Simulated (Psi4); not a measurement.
**MgH2O2 (Mg(OH)2) at 6 levels**

Wanted: a comparison of 6 runs (HF/STO-3G, HF/3-21G, HF/def2-SVP, B3LYP/6-31G*, PBE0/def2-SVP, CCSD/6-311+G**) of MgH2O2 (Mg(OH)2). 

Program for the calculation: Psi4 1.11.

1 further run of the same task is left out (set aside as unsound or not needed).

## (1) Starting point

The species is MgH2O2 (5 atoms), meant as a singlet with charge 0. SMILES: `[OH][Mg][OH]`. Geometry: a GFN1-xTB relaxation, a rough one for these elements and not checked as a minimum.

Bond lengths: Mg1–O2 1.720 Å, Mg1–O4 1.721 Å, O2–H3 0.954 Å, O4–H5 0.954 Å. Angles: O2–Mg1–O4 152.7°, Mg1–O2–H3 137.7°, Mg1–O4–H5 137.5°.

## (2) A single-point energy at HF/STO-3G (run 1)

Input file calc.py:

```python
import psi4

psi4.set_memory('1600 MB')
psi4.set_num_threads(1)
psi4.set_output_file('run.log', False)

mol = psi4.geometry("""
0 1
Mg    -0.126980    -0.061620     0.000990
O      0.054010     0.529590     1.606500
H     -0.444210     0.525320     2.420220
O      0.417910    -0.288620    -1.615100
H      0.099270    -0.704670    -2.412610
symmetry c1
""")

psi4.set_options({
    'basis': 'STO-3G',
    'puream': True,
    'e_convergence': 1e-09,
    'd_convergence': 1e-08,
    'scf_type': 'pk',
})

result, w = psi4.energy('scf', return_wfn=True)
psi4.oeprop(w, 'WIBERG_LOWDIN_INDICES', 'QUADRUPOLE', 'DIPOLE')
print(f'total energy {result:.8f} hartree = {result * 27.211386:.5f} eV')
```

Run with:

```
$ python calc.py
```

run.log:

```text
[...]
  Running in c1 symmetry.
[...]
  Nuclear repulsion =   85.237252049415176
[...]
  Multiplicity = 1
[...]
  Nalpha       = 15
  Nbeta        = 15
[...]
    Number of basis functions: 21
[...]
   @RHF iter   1:  -345.80054239564384   -2.08829e+00   2.18514e-02 DIIS/ADIIS
[...]
   @RHF iter  10:  -345.96723685385638   -6.82121e-13   6.21047e-09 DIIS
[...]
    Orbital Energies [Eh]
    ---------------------
    Doubly Occupied:
       1A    -48.522113     2A    -20.007327     3A    -20.006887
       4A     -3.640286     5A     -2.081225     6A     -2.079250
       7A     -2.078884     8A     -1.094492     9A     -1.086831
      10A     -0.459386    11A     -0.430781    12A     -0.268884
      13A     -0.268471    14A     -0.245311    15A     -0.245218
[...]
  @RHF Final Energy:  -345.96723685385638
   => Energetics <=
    Nuclear Repulsion Energy =             85.2372520494151757
    One-Electron Energy =                -657.3782885118371269
    Two-Electron Energy =                 226.1737996085656164
    Total Energy =                       -345.9672368538563774
[...]
 Multipole Moments:
 ------------------------------------------------------------------------------------
     Multipole            Electronic (a.u.)      Nuclear  (a.u.)        Total (a.u.)
 ------------------------------------------------------------------------------------
 L = 1.  Multiply by 2.5417464519 to convert [e a0] to [Debye]
 Dipole X            :         -0.7343905           -0.4589397           -1.1933302
 Dipole Y            :         -0.3630707           -0.2397343           -0.6028050
 Dipole Z            :          0.0086197            0.0105820            0.0192017
 Magnitude           :                                                    1.3370788
 L = 2.  Multiply by 1.3450342976 to convert [e a0^2] to [Debye ang]
 Quadrupole XX       :        -17.3318846            6.0778756          -11.2540090
 Quadrupole XY       :          3.8405200           -3.6018530            0.2386670
[...]
```

On the terminal:

```text
total energy -345.96723685 hartree = -9414.24803 eV
```

It took 1.9 s on 1 thread of AMD EPYC 7B13 (Zen 3), shared host; peak memory 0.18 GiB.

## (3) Energy and gradient at HF/3-21G (run 2)

Input file h2mgo2.in:

```
memory 1600 MB

molecule {
  0 1
  Mg
  O 1 1.72045
  H 2 0.954139 1 137.67913
  O 1 1.720518 2 152.69447 3 -179.59905
  H 4 0.95428 1 137.45684 2 179.49841
  units angstrom
  symmetry c1
  no_reorient
  no_com
}

set {
  puream true
  e_convergence 1e-09
  d_convergence 1e-08
  scf_type pk
}

E, wfn = gradient('hf/3-21G', return_wfn=True)
oeprop(wfn, 'WIBERG_LOWDIN_INDICES', 'LOWDIN_CHARGES', 'DIPOLE', title='HF')
print_variables()
```

Run with:

```
$ psi4 -n 1 h2mgo2.in h2mgo2.out
```

h2mgo2.out:

```text
[...]
  Running in c1 symmetry.
[...]
  Nuclear repulsion =   85.237253651819884
[...]
  Multiplicity = 1
[...]
  Nalpha       = 15
  Nbeta        = 15
[...]
    Number of basis functions: 35
[...]
   @RHF iter   1:  -348.35845339463378   -1.11219e+00   2.17984e-02 DIIS/ADIIS
[...]
   @RHF iter  11:  -348.58584409641185   -6.25278e-13   4.59160e-09 DIIS
[...]
    Orbital Energies [Eh]
    ---------------------
    Doubly Occupied:
       1A    -48.603282     2A    -20.345547     3A    -20.344994
       4A     -3.692278     5A     -2.206084     6A     -2.204539
       7A     -2.204361     8A     -1.213168     9A     -1.206417
      10A     -0.589621    11A     -0.568115    12A     -0.426886
      13A     -0.422132    14A     -0.406784    15A     -0.402410
[...]
  @RHF Final Energy:  -348.58584409641185
   => Energetics <=
    Nuclear Repulsion Energy =             85.2372536518198842
    One-Electron Energy =                -657.9729569571211414
    Two-Electron Energy =                 224.1498592088894668
    Total Energy =                       -348.5858440964118472
[...]
  -Total Gradient:
     Atom            X                  Y                   Z
    ------   -----------------  -----------------  -----------------
       1        0.000034563915    -0.008866230492    -0.002332888800
       2        0.000037257335     0.014606857538    -0.015279793625
       3       -0.000008620716    -0.004184144050    -0.008197038760
       4       -0.000037550653     0.005972177185     0.020448590092
       5       -0.000025649881    -0.007528660181     0.005361131093
[...]
 Multipole Moments:
 ------------------------------------------------------------------------------------
     Multipole            Electronic (a.u.)      Nuclear  (a.u.)        Total (a.u.)
 ------------------------------------------------------------------------------------
 L = 1.  Multiply by 2.5417464519 to convert [e a0] to [Debye]
 Dipole X            :         -0.0096636            0.0056511           -0.0040125
 Dipole Y            :         -1.2187491           -0.5035758           -1.7223249
 Dipole Z            :         -0.2955878           -0.1207866           -0.4163744
 Magnitude           :                                                    1.7719444
[...]
```

Wall time 1.8 s (1 thread of AMD EPYC 7B13 (Zen 3), shared host); peak memory 0.18 GiB.

Runs 3 to 5 aren't shown in full; the table further down has their settings and results.

## (4) A single-point energy at CCSD/6-311+G(d,p) (sfX2C, Cholesky decomposition, Cholesky for correlation) (run 6)

Input file job.py:

```python
import psi4

psi4.set_memory('1600 MB')
psi4.set_num_threads(1)
psi4.core.set_output_file('output.dat', False)

mol = psi4.geometry("""
0 1
Mg    -0.126980    -0.061620     0.000990
O      0.054010     0.529590     1.606500
H     -0.444210     0.525320     2.420220
O      0.417910    -0.288620    -1.615100
H      0.099270    -0.704670    -2.412610
""")

psi4.set_options(dict(basis='6-311+G**', scf_type='cd', freeze_core=True, cc_type='cd', relativistic='x2c'))

e = psi4.energy("ccsd")
print('E =', round(e, 9))
```

Run with:

```
$ python job.py
```

output.dat:

```text
[...]
  Running in c1 symmetry.
[...]
  Nuclear repulsion =   85.237252049415176
[...]
  Multiplicity = 1
[...]
  Nalpha       = 15
  Nbeta        = 15
[...]
    Number of basis functions: 86
[...]
    WARNING: The X2C and Dirac Hamiltonians have substatially different eigenvalues!
             This is probably caused by the recontraction of the basis set.
[...]
   @RHF iter   1:  -350.69060522210231   -1.17257e+00   1.07201e-02 DIIS/ADIIS
[...]
   @RHF iter  12:  -351.00218979783045   -1.36424e-12   1.87006e-09 DIIS
[...]
    Orbital Energies [Eh]
    ---------------------
    Doubly Occupied:
       1A    -49.080381     2A    -20.504119     3A    -20.504094
       4A     -3.761893     5A     -2.274456     6A     -2.270981
       7A     -2.270377     8A     -1.253018     9A     -1.246855
      10A     -0.632699    11A     -0.614205    12A     -0.465924
      13A     -0.454418    14A     -0.454163    15A     -0.448255
[...]
  @RHF Final Energy:  -351.00218979783045
   => Energetics <=
    Nuclear Repulsion Energy =             85.2372520494151757
    One-Electron Energy =                -660.0072088683489255
    Two-Electron Energy =                 223.7677670211033387
    Total Energy =                       -351.0021897978304537
[...]
 Multipole Moments:
 ------------------------------------------------------------------------------------
     Multipole            Electronic (a.u.)      Nuclear  (a.u.)        Total (a.u.)
 ------------------------------------------------------------------------------------
 L = 1.  Multiply by 2.5417464519 to convert [e a0] to [Debye]
 Dipole X            :         -1.0518717           -0.4589397           -1.5108114
 Dipole Y            :         -0.5251333           -0.2397343           -0.7648677
 Dipole Z            :          0.0145428            0.0105820            0.0251248
 Magnitude           :                                                    1.6935776
[...]
      * MP2 total energy:                  -351.456948194810
[...]
      * CCSD total energy:                 -351.459936628985
[...]
```

On the terminal:

```text
E = -351.459936629
```

It took 16 s on 1 thread of AMD EPYC 7B13 (Zen 3), shared host; peak memory 0.23 GiB.

## (5) The series

```
run                                                                     level      task         integration grid  energy (Eh)  dipole moment (D)  HOMO energy (eV)  LUMO energy (eV)  wall time
  1                                                                 HF/STO-3G    energy                        –  -345.967237               3.40             -6.67             10.74      1.9 s
  2                                                                  HF/3-21G  gradient                        –  -348.585844               4.50            -10.95              1.16      1.8 s
  3                                                               HF/def2-SVP  gradient                        –  -350.377359               4.23            -12.08              0.66      2.6 s
  4                                        B3LYP/6-31G* (spherical functions)  gradient  99 radial × 590 angular  -351.782837               3.46             -7.14             -1.39      8.7 s
  5                                                             PBE0/def2-SVP    energy  99 radial × 590 angular  -351.342090               3.64             -7.78             -1.27      8.1 s
  6  CCSD/6-311+G** (sfX2C, Cholesky decomposition, Cholesky for correlation)    energy                        –  -351.459937                  –            -12.20              0.08       16 s
```

## (6) Results

| quantity | value |
| --- | --- |
| run 6: total energy | -351.45994 Eh |
| run 6: HOMO energy (Hartree–Fock orbitals) | -12.20 eV |
| run 6: LUMO energy (Hartree–Fock orbitals) | 0.08 eV |
| run 6: HOMO–LUMO gap (Hartree–Fock orbitals) | 12.28 eV |
| run 6: correlation energy (7 core orbitals frozen) | -457.7 mEh |
| run 6: T1 diagnostic | 0.017 |

In words: Over runs 1, 2, 3, 4, 5 the dipole moment (its size) runs from 3.40 D (HF/STO-3G) to 4.50 D (HF/3-21G). Over runs 1, 2, 3, 4, 5 the HOMO–LUMO gap runs from 5.75 eV (B3LYP/6-31G*) to 17.42 eV (HF/STO-3G). The two ends differ in method and basis. Totals of different functionals can't be ranked against each other. Some runs of one species differ in core potentials or relativity; totals across that change don't compare. In run 1 the basis is minimal, so the values are rough. All runs together took 39 s, the longest 16 s.
